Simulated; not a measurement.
**Molecular dynamics of H6N2**

Input file:

```yaml
crystal:
  periodic: [false, false, false]
  atoms:
    - { symbol: "N", position_ang: [0.029674, -0.244262, -1.881797] }
    - { symbol: H, position_ang: [0.209908, -0.560031, -0.981777] }
    - { symbol: H, position_ang: [0.804348, -0.143984, -2.407134] }
    - { symbol: H, position_ang: [-0.544293, 0.570991, -1.925457] }
    - { symbol: "N", position_ang: [-0.081307, 0.167041, 1.891376] }
    - { symbol: H, position_ang: [-0.483261, -0.674388, 1.614286] }
    - { symbol: H, position_ang: [-0.495945, 1.052709, 1.708172] }
    - { symbol: H, position_ang: [0.891458, 0.292534, 1.881671] }
magnetization:
  spin_polarized: true
basis:
  gaussian: { orbitals: "6-31G" }
hamiltonian:
  xc: { name: BHLYP }
  dispersion: d4
md:
  timestep: 0.25
  n_steps: 150
  ensemble: nve
  temperature: 500.0
  initial_velocities: maxwell_boltzmann
  seed: 946954
  masses: [{ species: H, mass: 3.016 }]
```

Command:

```bash
$ dft run input.yaml --threads 1 --pin off --max-ram 2048MiB --backend cpu --events-out ev --progress --plain --runs-dir out
```

It goes on from the last frame of an earlier run, with new velocities.

Output, in part (one step line in 6, the closing report, with atoms numbered from 0):

```
md step     0: t =     0.00 fs  T =   500.0 K  F+E_penalty+E_count = -3074.30639438 eV  E_kin = 0.387780 eV  conserved = -3073.91861438 eV  (21 SCF iters)
md step     6: t =     1.50 fs  T =   452.9 K  F+E_penalty+E_count = -3074.26968916 eV  E_kin = 0.351238 eV  conserved = -3073.91845126 eV  (21 SCF iters)
md step    12: t =     3.00 fs  T =   534.7 K  F+E_penalty+E_count = -3074.33325071 eV  E_kin = 0.414655 eV  conserved = -3073.91859559 eV  (21 SCF iters)
md step    18: t =     4.50 fs  T =   653.1 K  F+E_penalty+E_count = -3074.42534522 eV  E_kin = 0.506545 eV  conserved = -3073.91880007 eV  (22 SCF iters)
md step    24: t =     6.00 fs  T =   660.8 K  F+E_penalty+E_count = -3074.43131988 eV  E_kin = 0.512494 eV  conserved = -3073.91882548 eV  (21 SCF iters)
md step    30: t =     7.50 fs  T =   530.5 K  F+E_penalty+E_count = -3074.33001386 eV  E_kin = 0.411400 eV  conserved = -3073.91861373 eV  (22 SCF iters)
md step    36: t =     9.00 fs  T =   393.2 K  F+E_penalty+E_count = -3074.22331884 eV  E_kin = 0.304916 eV  conserved = -3073.91840300 eV  (22 SCF iters)
md step    42: t =    10.50 fs  T =   389.0 K  F+E_penalty+E_count = -3074.22011841 eV  E_kin = 0.301731 eV  conserved = -3073.91838737 eV  (22 SCF iters)
md step    48: t =    12.00 fs  T =   527.6 K  F+E_penalty+E_count = -3074.32776026 eV  E_kin = 0.409160 eV  conserved = -3073.91860075 eV  (22 SCF iters)
md step    54: t =    13.50 fs  T =   665.7 K  F+E_penalty+E_count = -3074.43518909 eV  E_kin = 0.516319 eV  conserved = -3073.91886986 eV  (22 SCF iters)
md step    60: t =    15.00 fs  T =   642.6 K  F+E_penalty+E_count = -3074.41717792 eV  E_kin = 0.498358 eV  conserved = -3073.91882037 eV  (22 SCF iters)
md step    66: t =    16.50 fs  T =   511.9 K  F+E_penalty+E_count = -3074.31547429 eV  E_kin = 0.397016 eV  conserved = -3073.91845866 eV  (21 SCF iters)
md step    72: t =    18.00 fs  T =   504.3 K  F+E_penalty+E_count = -3074.30955558 eV  E_kin = 0.391136 eV  conserved = -3073.91841977 eV  (21 SCF iters)
md step    78: t =    19.50 fs  T =   644.7 K  F+E_penalty+E_count = -3074.41876121 eV  E_kin = 0.500004 eV  conserved = -3073.91875768 eV  (22 SCF iters)
md step    84: t =    21.00 fs  T =   716.5 K  F+E_penalty+E_count = -3074.47455213 eV  E_kin = 0.555652 eV  conserved = -3073.91890042 eV  (22 SCF iters)
md step    90: t =    22.50 fs  T =   610.6 K  F+E_penalty+E_count = -3074.39227385 eV  E_kin = 0.473569 eV  conserved = -3073.91870439 eV  (22 SCF iters)
md step    96: t =    24.00 fs  T =   444.0 K  F+E_penalty+E_count = -3074.26275812 eV  E_kin = 0.344320 eV  conserved = -3073.91843816 eV  (21 SCF iters)
md step   102: t =    25.50 fs  T =   391.3 K  F+E_penalty+E_count = -3074.22188522 eV  E_kin = 0.303513 eV  conserved = -3073.91837180 eV  (21 SCF iters)
md step   108: t =    27.00 fs  T =   497.7 K  F+E_penalty+E_count = -3074.30459554 eV  E_kin = 0.386033 eV  conserved = -3073.91856274 eV  (21 SCF iters)
md step   114: t =    28.50 fs  T =   638.0 K  F+E_penalty+E_count = -3074.41363340 eV  E_kin = 0.494817 eV  conserved = -3073.91881591 eV  (22 SCF iters)
md step   120: t =    30.00 fs  T =   658.4 K  F+E_penalty+E_count = -3074.42944957 eV  E_kin = 0.510645 eV  conserved = -3073.91880465 eV  (22 SCF iters)
md step   126: t =    31.50 fs  T =   577.1 K  F+E_penalty+E_count = -3074.36614274 eV  E_kin = 0.447537 eV  conserved = -3073.91860533 eV  (22 SCF iters)
md step   132: t =    33.00 fs  T =   531.3 K  F+E_penalty+E_count = -3074.33059838 eV  E_kin = 0.412089 eV  conserved = -3073.91850975 eV  (21 SCF iters)
md step   138: t =    34.50 fs  T =   593.3 K  F+E_penalty+E_count = -3074.37873284 eV  E_kin = 0.460158 eV  conserved = -3073.91857481 eV  (22 SCF iters)
md step   144: t =    36.00 fs  T =   698.8 K  F+E_penalty+E_count = -3074.46076955 eV  E_kin = 0.541939 eV  conserved = -3073.91883050 eV  (22 SCF iters)
md step   150: t =    37.50 fs  T =   682.6 K  F+E_penalty+E_count = -3074.44816982 eV  E_kin = 0.529363 eV  conserved = -3073.91880721 eV  (22 SCF iters)
Total energy: -3074.44829845 eV, -112.9838910322 hartree
Atom 0 at     0.089223    -0.149176    -1.784185 Å, force    -0.406175     0.279526    -0.047123 eV/Å
Atom 1 at     0.231829    -0.050676    -0.789955 Å, force     0.529180    -0.271709    -0.635721 eV/Å
Atom 2 at     0.807053    -0.103451    -2.495390 Å, force    -0.407996     0.027964     0.986790 eV/Å
Atom 3 at    -0.848774     0.055620    -2.066437 Å, force     0.249078    -0.119737    -0.220318 eV/Å
Atom 4 at    -0.053253     0.091327     1.755685 Å, force    -0.789890     2.736247    -1.924302 eV/Å
Atom 5 at    -0.771847    -0.404191     2.207102 Å, force    -0.048412    -0.594802     0.474838 eV/Å
Atom 6 at    -0.358140     0.981736     1.293879 Å, force     0.818853    -1.824282     1.049002 eV/Å
Atom 7 at     0.915244    -0.031176     1.917408 Å, force     0.055364    -0.233207     0.316834 eV/Å
Dipole moment:    -0.016547     0.257809     0.186571 e Å
```

All steps were run. The conserved energy stayed within 0.036 meV per atom of its start (net change -0.024 meV per atom), so the integration is sound. A run of 0.037 ps of so small a system gives no equilibrium averages. Limits of this set-up: no polarisation functions.

The same pairs are bonded in the first frame and the last. Pairs count as bonded within 1.25 times the sum of covalent radii (0.12 Å more for H–H).

Last frame:

```xyz
8
Properties=species:S:1:pos:R:3
N 0.089 -0.149 -1.784
H 0.232 -0.051 -0.790
H 0.807 -0.103 -2.495
H -0.849 0.056 -2.066
N -0.053 0.091 1.756
H -0.772 -0.404 2.207
H -0.358 0.982 1.294
H 0.915 -0.031 1.917
```

Time of the run: 2.6 min on 1 thread of Arm Neoverse V1 (shared host), peak memory 0.096 GiB.
